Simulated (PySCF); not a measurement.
**doublet C3H3N+ at 6 levels**

We compute a comparison of 6 runs (U-revPBE/6-311+G**, UBLYP/6-311+G**, UPBE/6-311+G**, USVWN5/6-311+G**, UTPSS/6-311+G**, UCCSD(T)/6-311+G**) of doublet C3H3N+. Input form: a Python script.

Program for the calculation: PySCF 2.14.0.

**1. Starting point**

The species is C3H3N+ (7 atoms), meant as a doublet with charge +1. SMILES of the parent species: `C=CC#N`. Geometry: relaxed at PBE0-D4/def2-TZVP. That shape belongs to the parent species and isn't relaxed for this state.

Bond lengths: C1–C2 1.329 Å, C2–C3 1.423 Å, C3–N4 1.152 Å, C1–H5 1.083 Å, C1–H6 1.083 Å, C2–H7 1.085 Å. Angles: C1–C2–C3 122.7°, C2–C3–N4 178.9°, C1–C2–H7 121.5°, C3–C2–H7 115.8°, C2–C1–H5 121.6°, C2–C1–H6 120.6°, H5–C1–H6 117.9°.

**2. A single-point energy at U-revPBE/6-311+G(d,p) (run 1)**

The input, input.py:

```python
from pyscf import gto, dft

system = gto.Mole()
system.atom = '''
C     -1.022039     1.567622    -0.662462
C      0.702184     0.198837     0.546906
C      0.781062    -2.486653     0.413529
N      0.878949    -4.659592     0.331420
H     -2.465393     0.692944    -1.820373
H     -1.021397     3.608262    -0.514969
H      2.146634     1.078561     1.705950
'''
system.unit = 'bohr'
system.max_memory = 1860
system.verbose = 3
system.spin = 1
system.basis = '6-311+g**'
system.charge = 1
system.build()

myscf = dft.UKS(system, xc='revpbe')
myscf.conv_tol = 1e-10
myscf.grids.level = 5
myscf.kernel()
if not myscf.converged:
    myscf = myscf.newton().run(myscf.mo_coeff, myscf.mo_occ)

energy = myscf.e_tot
print('E = %.10f Eh' % energy)
```

On the command line:

```console
OMP_NUM_THREADS=1 python input.py
```

Standard output:

```text
WARN: HOMO -0.316084631625671 >= LUMO -0.316084631625678

converged SCF energy = -170.442268253551  <S^2> = 0.75599499  2S+1 = 2.005986
E = -170.4422682536 Eh
```

Run time: 37 s. Hardware: 1 thread of Arm Neoverse V2, shared host; peak memory 0.56 GiB.

**3. The energy at UBLYP/6-311+G(d,p) (run 2)**

The input, calc.py:

```python
from pyscf import gto, dft

mol = gto.Mole()
mol.atom = '''
C     -1.022039     1.567622    -0.662462
C      0.702184     0.198837     0.546906
C      0.781062    -2.486653     0.413529
N      0.878949    -4.659592     0.331420
H     -2.465393     0.692944    -1.820373
H     -1.021397     3.608262    -0.514969
H      2.146634     1.078561     1.705950
'''
mol.unit = 'bohr'
mol.verbose = 3
mol.spin = 1
mol.max_memory = 1860
mol.charge = 1
mol.basis = '6-311+g**'
mol.build()

ks = dft.UKS(mol, xc='blyp')
ks.grids.level = 5
ks.conv_tol = 1e-10
ks.kernel()
if not ks.converged:
    ks = ks.newton().run(ks.mo_coeff, ks.mo_occ)

energy = ks.e_tot
print('E(%s) = %.9f' % ('BLYP', energy))
```

On the command line:

```console
OMP_NUM_THREADS=1 python calc.py
```

Standard output:

```text
WARN: HOMO -0.311652567782673 >= LUMO -0.31165256778268

converged SCF energy = -170.43627929162  <S^2> = 0.75468655  2S+1 = 2.0046811
E(BLYP) = -170.436279292
```

Wall time 37 s (1 thread of Arm Neoverse V2, shared host); peak memory 0.56 GiB.

Run 3 isn't shown in full; the table further down has it.

**4. The energy at USVWN5/6-311+G(d,p) (run 4)**

The input, input.py:

```python
from pyscf import gto, dft

system = gto.Mole()
system.atom = '''
C   -0.540840   0.829550  -0.350560
C    0.371580   0.105220   0.289410
C    0.413320  -1.315880   0.218830
N    0.465120  -2.465750   0.175380
H   -1.304630   0.366690  -0.963300
H   -0.540500   1.909410  -0.272510
H    1.135950   0.570750   0.902750
'''
system.basis = '6-311+g**'
system.charge = 1
system.verbose = 3
system.spin = 1
system.max_memory = 1860
system.build()

mf = dft.UKS(system, xc='svwn')
mf.conv_tol = 1e-10
mf.grids.level = 5
mf.kernel()
if not mf.converged:
    mf = mf.newton().run(mf.mo_coeff, mf.mo_occ)

e_tot = mf.e_tot
print('E = %.10f Eh' % e_tot)
```

On the command line:

```console
OMP_NUM_THREADS=1 python input.py
```

Standard output:

```text
converged SCF energy = -168.945368986705  <S^2> = 0.75272756  2S+1 = 2.0027257
E = -168.9453689867 Eh
```

Wall time 26 s (1 thread of Arm Neoverse V2, shared host); peak memory 0.36 GiB.

Run 5 isn't shown in full; the table further down has it.

**5. A single-point energy at UCCSD(T)/6-311+G(d,p) (run 6)**

The input, job.py:

```python
from pyscf import gto, scf, cc

molecule = gto.M(
    atom='''
C     -1.022039     1.567622    -0.662462
C      0.702184     0.198837     0.546906
C      0.781062    -2.486653     0.413529
N      0.878949    -4.659592     0.331420
H     -2.465393     0.692944    -1.820373
H     -1.021397     3.608262    -0.514969
H      2.146634     1.078561     1.705950
''',
    basis='6-311+g**',
    max_memory=1860,
    verbose=4,
    spin=1,
    charge=1,
    unit='bohr',
)

hf = scf.UHF(molecule)
hf.conv_tol = 1e-10
hf.kernel()
if not hf.converged:
    hf = hf.newton().run(hf.mo_coeff, hf.mo_occ)

mycc = cc.CCSD(hf, frozen=4)
mycc.kernel()
e_t = mycc.ccsd_t()
e_final = mycc.e_tot + e_t
print('Final energy', e_final)
```

On the command line:

```console
OMP_NUM_THREADS=1 python job.py
```

Standard output:

```text
PySCF version 2.14.0

[... 135 lines left out ...]
converged SCF energy = -169.459112809351  <S^2> = 0.93917886  2S+1 = 2.1809896
[... 12 lines left out ...]
Init t2, MP2 energy = -0.502326812902776
[... 18 lines left out ...]
UCCSD converged
[... 2 lines left out ...]
Final energy -170.02988374956556
```

Run time: 5.1 min. Hardware: 1 thread of Arm Neoverse V2, shared host; peak memory 4.8 GiB.

**6. The series**

| run | level | integration grid | frozen core orbitals | energy (Eh) | HOMO energy (eV) | LUMO energy (eV) | ⟨S²⟩ | wall time |
| --- | --- | --- | --- | --- | --- | --- | --- | --- |
| 1 | U-revPBE/6-311+G** | 5 | – | -170.442268 | -15.23 | -14.03 | 0.756 | 37 s |
| 2 | UBLYP/6-311+G** | 5 | – | -170.436279 | -15.06 | -14.02 | 0.755 | 37 s |
| 3 | UPBE/6-311+G** | 5 | – | -170.265250 | -15.29 | -14.15 | 0.755 | 37 s |
| 4 | USVWN5/6-311+G** | 5 | – | -168.945369 | -15.41 | -14.57 | 0.753 | 26 s |
| 5 | UTPSS/6-311+G** | 5 | – | -170.517132 | -15.31 | -13.92 | 0.758 | 1.7 min |
| 6 | UCCSD(T)/6-311+G** | – | 4 | -170.029884 | -19.48 | -8.37 | 0.939 | 5.1 min |

**7. Results**

| quantity | value |
| --- | --- |
| run 6: total energy | -170.02988 Eh |
| run 6: HOMO energy (Hartree–Fock orbitals) (highest over α and β) | -19.48 eV |
| run 6: LUMO energy (Hartree–Fock orbitals) (lowest over α and β) | -8.37 eV |
| run 6: correlation energy (4 core orbitals frozen) | -570.8 mEh |
| run 6: (T) correction | -24.45 mEh |
| run 6: ⟨S²⟩ of the reference determinant | 0.939 |
| run 6: T1 diagnostic | 0.034 |

**Reading.** Totals of different functionals can't be ranked against each other. Spin contamination of the reference: run 6 ⟨S²⟩ = 0.94. All runs together took 9 min, the longest 5.1 min.
